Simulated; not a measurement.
Input (CCSD(T)/6-31G):

Input:
```yaml
crystal:
  periodic: [false, false, false]
  atoms:
    - {symbol: C, position_ang: [0.03618760, 0.60041534, 0.01001252]}
    - {symbol: N, position_ang: [0.01219895, -0.81758933, 0.09244576]}
    - {symbol: H, position_ang: [-0.95471660, 1.16629571, 0.01500298]}
    - {symbol: H, position_ang: [-0.48780604, -1.15122848, -0.74120501]}
    - {symbol: H, position_ang: [0.56688663, 1.01658913, 0.88942020]}
    - {symbol: H, position_ang: [0.57311778, 1.08897690, -0.87041363]}
basis:
  gaussian:
    orbitals: 6-31G
total_charge: -1
magnetization: {spin_polarized: false}
correlation: {method: ccsd_t, electrons: outside_noble_gas}
```

Output:

```
Functional definition: HF
integrals: 0.00 GiB planned
387 factors; integrals over basis functions are off by at most 2.6e-4 eV
mean field: 0.05 GiB planned
mean field evaluation 1: about -2569.4909 eV, gradient 2.1e1 eV
mean field evaluation 2: about -2569.4936 eV, gradient 2.1e1 eV
mean field evaluation 4: about -2570.7140 eV, gradient 2.2e0 eV
mean field evaluation 8: about -2570.7274 eV, gradient 3.5e-2 eV
mean field evaluation 16: about -2570.7239 eV, gradient 4.3e-1 eV
mean field -2570.72739363 eV, -94.4724892144 hartree, gradient 2.0e-6 eV, S^2 0.000000; 0 other end points of the search recorded, 0 dependent functions left out
2 core orbitals not correlated
reference -2570.72739363 eV, -94.4724892144 hartree; 7, 7 occupied and 17, 17 virtual orbitals, 387 factors
second order -5.67057308 eV of doubles, -0.00000000 eV of singles
coupled cluster: 0.05 GiB planned
cycle   1  -6.00732559 eV  change   -3.4e-1 eV  update   6.4e-2
cycle   2  -6.22226173 eV  change   -2.1e-1 eV  update   2.1e-2
cycle   3  -6.27638364 eV  change   -5.4e-2 eV  update   1.0e-2
cycle   4  -6.27730673 eV  change   -9.2e-4 eV  update   3.0e-3
cycle   5  -6.27648598 eV  change    8.2e-4 eV  update   1.2e-3
cycle   6  -6.27616584 eV  change    3.2e-4 eV  update   4.3e-4
cycle   7  -6.27597038 eV  change    2.0e-4 eV  update   1.2e-4
cycle   8  -6.27598081 eV  change   -1.0e-5 eV  update   4.0e-5
cycle   9  -6.27598095 eV  change   -1.3e-7 eV  update   9.2e-6
perturbative correction -0.13803674 eV, -0.0050727567 hartree
Total energy: -2577.14141132 eV, -94.7082000169 hartree
```
